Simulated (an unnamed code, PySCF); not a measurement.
Gas-phase reaction (SMILES): CCCCl [1-chloropropane] + 2 C (CH4) -> 2 CC (C2H6) + CCl (CH3Cl) [chloromethane]; bond separation energy.

Geometries: B3LYP-D3(BJ)/def2-TZVP minima from the unnamed code, one conformer each, not searched for the lowest. Cores are frozen in the correlated levels unless marked. Spin-orbit coupling is left out. Non-relativistic. CBS(X,Y): correlation extrapolated as X^-3; Hartree-Fock from the larger set. [CCSD(T)-MP2]/basis is that difference in the basis named. Thermal terms are rigid-rotor harmonic-oscillator values from B3LYP-D3(BJ) frequencies (PySCF) at 298.15 K and 1 atm. 1 Eh = 627.5095 kcal/mol.

| species | E, RI-MP2/CBS(cc-pV(T+d)Z,cc-pV(Q+d)Z)+[CCSD(T)-MP2]/cc-pV(T+d)Z (unnamed code) (Eh) | E, PBE/def2-TZVPD (unnamed code) (Eh) | H - E (Eh) | G - E (Eh) |
|---|---|---|---|---|
| CCCCl | -578.15225 | -578.43550 | 0.10120 | 0.06633 |
| C (CH4) | -40.46125 | -40.46301 | 0.04840 | 0.02728 |
| CC (C2H6) | -79.71807 | -79.73096 | 0.07887 | 0.05302 |
| CCl (CH3Cl) | -499.62820 | -499.89123 | 0.04161 | 0.01500 |

Q: Work out ΔE and ΔH, ΔG, ΔS and the equilibrium constant at 298.15 K at the first level, then ΔH at the second.

A: 
1. ΔE = [2×(-79.71807) + (-499.62820)] - [(-578.15225) + 2×(-40.46125)] = 0.01041 Eh = 6.5 kcal/mol at RI-MP2/CBS(cc-pV(T+d)Z,cc-pV(Q+d)Z)+[CCSD(T)-MP2]/cc-pV(T+d)Z.
2. The terms H - E add up to 0.00135 Eh, so ΔH = (0.01041 + (0.00135))×627.5095 = 7.4 kcal/mol.
3. The terms G - E add up to 0.00015 Eh, so ΔG = 6.6 kcal/mol, and ΔS = (0.00135 - (0.00015))×627509.5/298.15 = 2.5 cal/(mol K).
4. log10 K = -ΔG/(RT ln 10) = -4.8, with RT ln 10 = 1.3642 kcal/mol.
5. At PBE/def2-TZVPD the same steps give ΔE = 5.3 and ΔH = 6.1 kcal/mol, a shift of -1.3 from the first level.
6. Tabulated enthalpies of formation (CCCCl -31.5 kcal/mol, G2/97 table; C (CH4) -17.8 kcal/mol, ATcT 1.112; CC (C2H6) -20.0 kcal/mol, ATcT 1.112; CCl (CH3Cl) -19.7 kcal/mol, ATcT 1.112) give ΔH = 7.4, so the errors are +0.0 and -1.3 kcal/mol; the tables hold anharmonic motion, scalar relativity, and any other conformers, which both levels lack, and core correlation, which the frozen-core level lacks. G2/97 and CRC values are older and not checked against later work.
